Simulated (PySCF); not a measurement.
## BOCl + HCl → HBO + Cl₂

Level: PBE0 in the def2-TZVP basis family, all electrons, no relativity, computed in PySCF with density fitting; open shells unrestricted.

```json
{"species": "BOCl", "state and structure": "singlet, C∞v, B–Cl 1.681 Å, B–O 1.204 Å; Cl–B–O 180.0°", "E (Eh)": "-560.13955", "ZPE (kJ/mol)": "21.3", "H(298 K) − H(0) (kJ/mol)": "10.5", "S° (J/(mol K))": "236.3"}
{"species": "HCl", "state and structure": "singlet, C∞v, H–Cl 1.279 Å", "E (Eh)": "-460.66440", "ZPE (kJ/mol)": "17.9", "H(298 K) − H(0) (kJ/mol)": "8.7", "S° (J/(mol K))": "186.6"}
{"species": "HBO", "state and structure": "singlet, C∞v, B–H 1.173 Å, B–O 1.198 Å; H–B–O 180.0°", "E (Eh)": "-100.62873", "ZPE (kJ/mol)": "37.8", "H(298 K) − H(0) (kJ/mol)": "9.1", "S° (J/(mol K))": "202.7"}
{"species": "Cl₂", "state and structure": "singlet, D∞h, Cl–Cl 1.982 Å", "E (Eh)": "-920.08940", "ZPE (kJ/mol)": "3.5", "H(298 K) − H(0) (kJ/mol)": "9.1", "S° (J/(mol K))": "222.5"}
```

**Question.** What is the electronic reaction energy?

**Answer.** At PBE0/def2-TZVP, ΔE = 225.3 kJ/mol from the differences of the total energies times 2625.5, uphill. 

**Question.** Add zero-point, thermal and entropy terms for 298.15 K and 1 bar.

**Answer.** ΔZPE = 2.1 and Δ[H(298) − H(0)] = -1.0 kJ/mol give ΔH° = 226.4 kJ/mol. ΔS° = 2.3 J/(mol K), so ΔG° = 226.4 − 298.15 × (0.0023) = 226 kJ/mol.

The structures come from searches over a few start shapes, so lower isomers are not excluded.

Time and hardware: 4 timed runs behind this (inputs of 2 to 3 atoms) took 4 to 15 s of wall time each, on 1 to 2 threads of various Arm Neoverse and Intel Xeon processors. The hosts were shared with other jobs, which can slow a run.
